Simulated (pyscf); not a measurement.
Structures and frequencies: ωB97X-D3(BJ)/def2-SVP in PySCF.

How much does it cost (ΔH, 298 K, ωB97M-D3(BJ)/def2-TZVP) to split `[CH3][N]([CH3])[Si]([OH])([OH])[N]([CH3])[CH3]` at its H–O bond into H₃C–N(CH₃)–Si(O•)(OH)–N(CH₃)–CH₃ + H•?

H–O to H₃C–N(CH₃)–Si(O•)(OH)–N(CH₃)–CH₃ + H•: 4.80 eV. The 7 functionals that were run give +4.09 (PBE) to +4.84 eV (M06-2X). The radical is drawn with its unpaired electron on O, but it relaxes to a short Si–O bond, two long Si–N bonds and a large dipole, which points to the spin sitting mostly on the nitrogens. So this is not the value of a plain silanol O–H bond. Other isomers of H₃C–N(CH₃)–Si(O•)(OH)–N(CH₃)–CH₃ were not searched in full and may lie lower.
